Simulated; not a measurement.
in.yaml

```yaml
crystal:
  periodic: [false, false, false]
  atoms:
    - {symbol: Sn, position_ang: [0.000000, 0.000000, 0.000000]}
    - {symbol: H, position_ang: [0.000000, 0.000000, 1.811200]}
basis:
  gaussian: {orbitals: def2-SVPD}
magnetization: {spin_polarized: true, initial_magnetization: 1}
correlation: {method: ccsd_t, electrons: outside_noble_gas}
scf: {lower_state_search: off}
```

```sh
$ dft run in.yaml --threads 1 --pin off --events-out ev --progress --plain --max-ram 2393MiB
```

Output:

```
these checks for a lower state are left out or cut short: stability, starts, cluster_reference, orbital_swaps, neighbouring_geometries, increment
505 factors; integrals over basis functions are off by at most 3.0e-4 eV
mean field evaluation 1: about -5820.1198 eV, gradient 4.6e0 eV
mean field evaluation 2: about -5820.1245 eV, gradient 4.6e0 eV
mean field evaluation 4: about -5820.4416 eV, gradient 5.4e-1 eV
mean field evaluation 8: about -5820.4467 eV, gradient 1.4e-3 eV
mean field -5820.44667950 eV, -213.8974702311 hartree, gradient 5.6e-6 eV, S^2 0.764044; 0 other end points of the search recorded, 0 dependent functions left out
9 core orbitals not correlated: weight in the atoms' cores, before any rotation towards them, 0.999 or more for the frozen orbitals, at most 0.001 for the correlated occupied ones
reference -5820.44667950 eV, -213.8974702311 hartree; 3, 2 occupied and 28, 29 virtual orbitals, 505 factors
second order -1.54106150 eV of doubles, -0.00000000 eV of singles
cycle   1  -1.91245006 eV  change   -3.7e-1 eV  update   6.0e-2
cycle   2  -2.09006963 eV  change   -1.8e-1 eV  update   2.6e-2
cycle   3  -2.09853867 eV  change   -8.5e-3 eV  update   6.6e-3
cycle   4  -2.10025137 eV  change   -1.7e-3 eV  update   1.5e-3
cycle   5  -2.10015568 eV  change    9.6e-5 eV  update   5.3e-4
cycle   6  -2.09997788 eV  change    1.8e-4 eV  update   2.0e-4
cycle   7  -2.10009429 eV  change   -1.2e-4 eV  update   7.5e-5
cycle   8  -2.10008806 eV  change    6.2e-6 eV  update   2.7e-5
cycle   9  -2.10007332 eV  change    1.5e-5 eV  update   1.0e-5
cycle  10  -2.10007982 eV  change   -6.5e-6 eV  update   3.6e-6
cycle  11  -2.10008094 eV  change   -1.1e-6 eV  update   1.4e-6
perturbative correction -0.04153699 eV, -0.0015264563 hartree
Total energy: -5822.58829743 eV, -213.9761732383 hartree
Checks for a lower state left out: stability, starts, cluster_reference, orbital_swaps, neighbouring_geometries, increment
```

Ran on 1 thread of Arm Neoverse V2, shared host: 0.48 s wall, 0.1 GiB peak host memory.
